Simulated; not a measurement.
Results of PBEsol-D3(BJ) (PAW) for chalcopyrite AgAlS2.

Settings: plane-wave cutoff 520 eV, 8×8×8 k mesh, Fermi–Dirac smearing 0.01 eV, no spin polarisation, scalar-relativistic PAW data made under PBE.

Energies at three volumes about the minimum:

```csv
V (Å³/atom),E − E_lowest (meV/atom)
19.688,2.10
20.090,0.00
20.492,1.95
```

Fit a parabola by hand: where is the minimum, and what is the bulk modulus?

Slopes: (0.00 − 2.10)/(20.090 − 19.688) = -5.224 and (1.95 − 0.00)/(20.492 − 20.090) = 4.851 meV/Å³. Curvature E″ = 2 × (4.851 − (-5.224))/(20.492 − 19.688) = 25.062 meV/Å⁶. From the middle of the first interval, the slope vanishes at V0 = 19.8890 − (-5.224)/25.062 = 20.097 Å³/atom. B = V0 E″ = 20.097 × 25.062 meV/Å³ × 0.1602 GPa per meV/Å³ = 80.7 GPa. The full Birch–Murnaghan fit to all volumes gives V0 = 20.090 Å³/atom and B0 = 80.5 GPa.

Shape and atoms are relaxed at each volume.

Note: the bulk modulus comes from volumes at which shape and atoms were relaxed.

The program is an electronic-structure code.
